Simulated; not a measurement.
Input:

Input:
```yaml
crystal:
  periodic: [false, false, false]
  atoms:
    - {symbol: C, position_ang: [-0.00000000, -0.00000000, -0.63014053]}
    - {symbol: N, position_ang: [0.00000000, 0.00000000, 0.54012046]}
basis:
  gaussian:
    orbitals: cc-pVTZ
hamiltonian:
  xc: pbe
total_charge: -1
magnetization: {spin_polarized: false}
correlation: {method: rpa, electrons: outside_noble_gas}
```

### Question
What final total energy does it print?

### Answer
-92.83839 Eh (RPA@PBE/cc-pVTZ). The basis has 60 functions.
